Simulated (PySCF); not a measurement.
## SMILES C(=C)[PH2+]C, [C3H8P]+, charge +1

Cartesian coordinates in Å; atom numbers follow the order of the lines, from 1:
```xyz
12

C     2.1706   -0.6153   -0.1977
C     1.0676   -0.4275    0.5342
P    -0.5630   -0.4946   -0.1724
C    -1.5191    1.0060    0.0720
H     3.1569   -0.5635    0.2736
H     2.1494   -0.8248   -1.2722
H     1.1152   -0.2203    1.6098
H    -1.2896   -1.5794    0.3652
H    -0.4391   -0.7734   -1.5487
H    -2.5142    0.8873   -0.3819
H    -0.9921    1.8507   -0.3950
H    -1.6300    1.1922    1.1507
```

Total charge +1.

Method: GIAO B3LYP/pcSseg-1 magnetisability, rotational g tensor and spin-rotation constants, non-relativistic, gas phase in PySCF. Geometry: PBE0-D3(BJ)/def2-SVP.

For an ion the centre-of-mass motion in the field is neglected.

Question: Give the nuclear spin-rotation constants along the inertial axes (H = +C I·J) beside the isotropic shieldings.

Answer: Rotational constants 14.9912, 3.1701, 2.9629 GHz. A star marks the isotopologue with that one atom substituted, in its own axes.
| atom | isotope | Caa (kHz) | Cbb (kHz) | Ccc (kHz) | mean (kHz) | σ (ppm) |
| --- | --- | --- | --- | --- | --- | --- |
| P3 | 31P | 20.945 | 4.927 | 4.738 | 10.204 | 341.4 |
| H5 | 1H | 0.531 | -0.228 | -0.319 | -0.005 | 24.0 |
| H6 | 1H | -1.566 | -0.178 | 0.031 | -0.571 | 24.1 |
| H7 | 1H | -1.695 | -0.178 | -0.017 | -0.630 | 25.2 |
| H8 | 1H | -1.575 | -0.163 | -0.083 | -0.607 | 24.9 |
| H9 | 1H | -1.668 | -0.228 | -0.034 | -0.643 | 25.4 |
| H10 | 1H | -0.388 | -0.299 | -0.379 | -0.355 | 29.2 |
| H11 | 1H | -1.721 | -0.236 | -0.172 | -0.710 | 29.2 |
| H12 | 1H | -1.699 | -0.267 | -0.140 | -0.702 | 29.1 |
| C1 | 13C* | 6.279 | 0.952 | 1.123 | 2.785 | 14.7 |
| C2 | 13C* | 4.951 | 0.825 | 0.840 | 2.205 | 66.5 |
| C4 | 13C* | 1.804 | 0.391 | 0.382 | 0.859 | 175.6 |

For the geometry as given, no vibrational averaging.

Question: How do the rotational constants and the g tensor change when H5, H6, H7, H8, H9, H10, H11, H12 are replaced by deuterium?

Answer: Constants 10.1962, 2.5621, 2.4081 GHz; g -0.0122, 0.0085, 0.0067, against -0.0183, 0.0126, 0.0063 before.

The PySCF run behind this (12 atoms in its input) took 13 s (wall time) on one thread of Arm Neoverse N1, with a peak memory of 0.54 GiB. The host was shared with other jobs, which can slow a run.
